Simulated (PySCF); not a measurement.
Match the calculated data to a structure.

All candidates are C5H11P.

| technique | computed result |
| --- | --- |
| XPS | P2p3/2 135.9, C1s 290.0, C1s 290.5, C1s 290.5, C1s 290.5, C1s 290.7, P1s 2149.5 eV [ΔSCF SCAN, pcX-2 on the ionised atom, pcseg-1 elsewhere, spin-free X2C, 2p3/2 from a spin–orbit splitting computed afterwards within the 2p shell] |
| UV, first state | lowest singlet excitation: 6.20 eV (200 nm, f = 0.022) [TDDFT CAM-B3LYP/def2-SVPD] |
| Dipole | 1.34 D [CAM-B3LYP/def2-SVPD] |
| Rotational structure | rotational constants A, B, C: 9.574, 1.092, 1.076 GHz [PBE0-D3(BJ)/def2-SVP] |
| 1H NMR | chemical shifts (computed TMS as zero) by class: 6.05 (1 H), 5.27 (1 H), 5.12 (1 H), 2.82 (1 H), 2.29 (2 H), 1.50 (2 H), 1.18 (3 H) ppm [GIAO B3LYP/pcSseg-1] |
| 13C NMR | chemical shifts (computed TMS as zero) by class: 145.4 (1 C), 122.1 (1 C), 36.4 (1 C), 22.8 (1 C), 13.9 (1 C) ppm [GIAO B3LYP/pcSseg-1] |
| Triplet | lowest triplet excitation (Tamm–Dancoff): 4.27 eV [TDA CAM-B3LYP/def2-SVPD] |

Gas-phase values; electronic properties from PySCF, density fitting. Levels stand in brackets. Isolated species at its PBE0-D3(BJ)/def2-SVP geometry (one conformer only). NMR classes are plain means over equivalent atoms (diastereotopic ones count apart unless rotation or inversion swaps them), as if these changed places fast.

Question: Which candidate is it?
A. `C=CCPCC`
B. `CCPC1CC1`
C. `CCP1CCC1`

Answer: A. It is `C=CCPCC`. Numbering: `[CH2:1]=[CH:2][CH2:3][PH:4][CH2:5][CH3:6]`. 5 carbons fall into 5 classes; from least to most shielded: alkene CH carbon [C2] (145.4 ppm), terminal =CH2 carbon [C1] (122.1 ppm), sp3 carbon bound to phosphorus [C3] (36.4 ppm), sp3 carbon bound to phosphorus [C5] (22.8 ppm), methyl carbon [C6] (13.9 ppm). Hydrogen classes from least to most shielded: 1 H on an alkene CH carbon, C2 (6.05 ppm), 1 H on a terminal =CH2 carbon, C1 (5.27 ppm), 1 H on a terminal =CH2 carbon, C1 (5.12 ppm), 1 H on a phosphine phosphorus, P4 (2.82 ppm), 2 H on an sp3 carbon bound to phosphorus, C3 (2.29 ppm), 2 H on an sp3 carbon bound to phosphorus, C5 (1.50 ppm, a mean of values up to 0.7 ppm apart in this geometry), 3 H on a methyl carbon, C6 (1.18 ppm, a mean of values up to 0.5 ppm apart in this geometry). The core levels belong to: P2p3/2 135.9 eV, phosphine phosphorus [P4]; C1s 290.0 eV, terminal =CH2 carbon [C1]; C1s 290.5 eV, sp3 carbon bound to phosphorus [C5]; C1s 290.5 eV, alkene CH carbon [C2]; C1s 290.5 eV, sp3 carbon bound to phosphorus [C3]; C1s 290.7 eV, methyl carbon [C6]; P1s 2149.5 eV, phosphine phosphorus [P4]. The hole state at 290.5 eV has ⟨S²⟩ = 0.84 against 0.75, so that value is less sure. The optimised geometry has point group C1 and is an asymmetric top.

The others, at the same levels:
- `CCP1CCC1` fails: its computed core binding energies are P2p3/2 135.7, C1s 290.1 (×2), C1s 290.3, C1s 290.6, C1s 290.6, P1s 2149.2 eV, rotational constant A is 5.118 GHz (against 9.574 GHz) and smallest rotational constant is 1.848 GHz (against 1.076 GHz).
- `CCPC1CC1` fails: its computed core binding energies are P2p3/2 135.9, C1s 290.3, C1s 290.4, C1s 290.6 (×2), C1s 290.6, P1s 2149.5 eV, rotational constant A is 6.960 GHz (against 9.574 GHz) and smallest rotational constant is 1.320 GHz (against 1.076 GHz).

Each candidate is one conformer, not necessarily the lowest. The conformers computed, where there is a choice (atom-mapped SMILES and torsion angles):
- `[CH2:1]=[CH:2][CH2:3][PH:4][CH2:5][CH3:6]`: C1–C2–C3–P4 -112°, C2–C3–P4–C5 171°, C3–P4–C5–C6 -169°
- `[CH3:1][CH2:2][P:3]1[CH2:4][CH2:5][CH2:6]1`: C1–C2–P3–C4 161°
- `[CH3:1][CH2:2][PH:3][CH:4]1[CH2:5][CH2:6]1`: C1–C2–P3–C4 168°, C2–P3–C4–C5 -64°

Timing: 8 timed runs behind this (inputs of 17 atoms) needed 8.8 to 79 s of wall time each (median 56 s), on one thread of various AMD EPYC, Arm Neoverse and Intel Xeon processors. Of these: B3LYP/pcSseg-1 NMR shielding, 8.8 s; PBE0-D3(BJ)/def2-SVP geometry optimisation (3 runs), 24 to 79 s each; TDDFT CAM-B3LYP/def2-SVPD, 74 s. This isn't a like-for-like benchmark. The hosts were shared with other jobs.
